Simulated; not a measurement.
For antifluorite Na2Se, r²SCAN (plane waves, PAW) gives:

| Property | Result |
|---|---|
| lattice constant a | 6.783 Å |
| bulk modulus | 26.2 GPa |
| cohesive energy | 2.83 eV/atom |
| band gap at the measured cell | 2.61 eV |
| formation enthalpy | -1.265 eV/atom |

**Question.** What does HSE06 (PAW) give for the same quantities?

**Answer.** 
- lattice constant a: 6.801 Å (grows by 0.3 %)
- bulk modulus: 25.5 GPa (decreases by 2.7 %)
- cohesive energy: 2.68 eV/atom (decreases by 0.15 eV/atom)
- band gap at the measured cell: 2.94 eV (grows by 0.33 eV)
- formation enthalpy: -1.184 eV/atom (moves by +0.081 eV/atom)

Changes are worked out from the printed values.

Unless a cell is named, each level is at its own relaxed cell (r²SCAN 26.00, HSE06 26.21 Å³/atom).

Levels without +SOC have no spin–orbit coupling; where heavier elements are present it shifts gaps, mostly down, and can invert bands. Density-functional gaps are differences of (generalised) Kohn–Sham levels.

Caveats: an element that serves as reference has a cell well above its measured volume (r²SCAN). The program's density-functional and Hartree–Fock values are scalar-relativistic unless marked +SOC, with PAW data made under PBE.
